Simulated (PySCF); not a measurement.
From one molecule to another.

First species: nitroaniline, C₆H₆N₂O₂.
SMILES: `Nc1ccc([N+](=O)[O-])cc1`

Second species: BH₅SSi.
Z-matrix (Å and degrees, PBE0-D3(BJ)/def2-SVP geometry), rows numbered from 1:
```
B 
S   1  1.7797
Si  2  2.1708  1  100.09
H   1  1.2074  2  121.57  3    -0.11
H   1  1.2045  2  116.45  3   179.84
H   3  1.4904  2  109.93  1   -60.50
H   3  1.4904  2  109.84  1    60.61
H   3  1.4903  2  106.87  1  -179.95
```

Levels: wB97X-D/def2-SVPD for dipole moment, HOMO energy, LUMO energy, HOMO–LUMO gap, static isotropic polarisability and electronic spatial extent ⟨r²⟩ about the centre of nuclear charge; TDDFT wB97X-D/def2-SVPD for lowest singlet excitation; TDA wB97X-D/def2-SVPD for lowest triplet excitation (Tamm–Dancoff); ΔSCF wB97X-D/def2-SVPD for vertical ionisation energy; PBE0-D3(BJ)/def2-SVP for rotational constant A and rotational constant C. Geometries: PBE0-D3(BJ)/def2-SVP. All species are isolated and taken at one optimised geometry, non-relativistic unless stated. Electronic properties by PySCF.

The conformers computed, where there is a choice (atom-mapped SMILES and torsion angles):
- `[NH2:1][c:2]1[cH:3][cH:4][c:5]([N+:6](=[O:7])[O-:8])[cH:9][cH:10]1`: C4–C5–N6–O7 180°, H–N1–C2–C3 -170°, H–N1–C2–C3 -11°

Values for the first species:

* Dipole moment: 7.32 D
* HOMO energy: -8.43 eV
* LUMO energy: -0.45 eV
* HOMO–LUMO gap: 7.98 eV
* Lowest singlet excitation: 4.12 eV
* Lowest triplet excitation (Tamm–Dancoff): 3.25 eV
* Static isotropic polarisability: 101.0 au
* Vertical ionisation energy: 8.51 eV
* Electronic spatial extent ⟨r²⟩ about the centre of nuclear charge: 1551 bohr²
* Rotational constant A: 3.955 GHz
* Rotational constant C: 0.684 GHz

(1) Estimate the same properties for the second species, and the change in each.

Answers

(1) 
| property | first | second | second less first |
| --- | --- | --- | --- |
| dipole moment | 7.32 D | 1.15 D | -6.17 D |
| HOMO energy | -8.43 eV | -10.07 eV | -1.64 eV |
| LUMO energy | -0.45 eV | 0.30 eV | +0.75 eV |
| HOMO–LUMO gap | 7.98 eV | 10.37 eV | +2.39 eV |
| lowest singlet excitation | 4.12 eV | 5.64 eV | +1.52 eV |
| lowest triplet excitation (Tamm–Dancoff) | 3.25 eV | 4.70 eV | +1.45 eV |
| static isotropic polarisability | 101.0 au | 64.3 au | -36.7 au |
| vertical ionisation energy | 8.51 eV | 10.45 eV | +1.94 eV |
| electronic spatial extent ⟨r²⟩ about the centre of nuclear charge | 1551 bohr² | 386 bohr² | -1165 bohr² |
| rotational constant A | 3.955 GHz | 15.533 GHz | +11.578 GHz |
| rotational constant C | 0.684 GHz | 3.551 GHz | +2.867 GHz |

On the first: The polarisability is 14.96 Å³ as a volume (1 au = 0.148185 Å³), or 1.40 au for each of the 72 electrons. The principal polarisabilities are 53.7, 100.0 and 149.1 au; their mean is the isotropic value.

On the second: No computed singlet falls in the visible range (750 to 380 nm, 1.65 to 3.26 eV); S1 lies 2.38 eV above its blue end.

Wall times with 8 to 16 atoms in the input: TDDFT wB97X-D/def2-SVPD (2 runs), 19 s to 3.4 min each; PBE0-D3(BJ)/def2-SVP geometry optimisation (2 runs), 8.2 s to 4.4 min each. They ran on one thread of Arm Neoverse V1 (where recorded). This isn't a like-for-like benchmark. Some hosts were shared with other jobs, which can slow a run.
